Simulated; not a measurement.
The same path of H2 + H4O2Si (9 atoms, charge 0, multiplicity 1) was run twice with different band settings. Lost on the way: Si1–O2, H8–H9. Made: Si1–H8, O2–H9.

Level of theory: RKS PBE-D4/def2-TZVP.

Relaxed end points:

```xyz
9
Properties=species:S:1:pos:R:3
Si -0.256 -0.443 -0.290
O -0.053 0.252 1.207
H -0.064 -0.343 1.972
O 1.152 -0.919 -1.024
H 1.552 -1.751 -0.728
H -0.794 0.628 -1.162
H -1.172 -1.622 -0.144
H 1.407 3.022 2.353
H 1.074 2.425 2.035
```

```xyz
9
Properties=species:S:1:pos:R:3
Si -0.442 0.417 -0.801
O 1.476 -0.302 2.306
H 0.764 -0.701 2.836
O 0.962 -0.385 -0.461
H 1.208 -0.410 0.493
H -0.586 0.437 -2.286
H -1.649 -0.250 -0.204
H -0.433 1.831 -0.289
H 1.546 0.614 2.625
```

Common settings: movable images 7; climbing image yes; spring 5.0 eV/Å²; optimiser quadratic models (default); start path through a guess of the saddle point; iteration limit 60; end points relaxed.

| run | force threshold |
| --- | --- |
| 1 | 0.03 eV/Å |
| 2 | 0.2 eV/Å |

Q: What does each run give, and how far can it be trusted?

A: Run 1: converged after 23 iterations, highest image 2.096 eV above the first end. Neighbouring images differ by up to 1.4 eV, so the band resolves the path poorly. A vibrational analysis at the climbing image gives one clearly imaginary mode, 1170i cm⁻¹: a first-order saddle point.
Run 2: converged after 15 iterations, highest image 2.175 eV above the first end. The threshold of 0.2 eV/Å is loose, so the images may lie well off the minimum-energy path. Neighbouring images differ by up to 1.6 eV, so the band resolves the path poorly. The order of the stationary point at the top wasn't checked.
The orbitals stay closed-shell, which can raise the energy where a bond breaks towards radicals; this wasn't checked here.

Wall times: PBE-D4/def2-TZVP relaxation (2 runs, 9 atoms), 13 to 30 s each; PBE-D4/def2-TZVP vibrational analysis, 35 s; PBE-D4/def2-TZVP path search (2 runs, 9 atoms), 1.7 to 2.6 min each. They ran on 4 threads of Arm Neoverse V1. Launch command: `dft run input.yaml --threads 4 --pin off --max-ram 5120MiB --backend cpu --events-out ev --progress --plain --runs-dir out`. Each time covers all that its run computed. The hosts were shared with other jobs. The program was a development build.
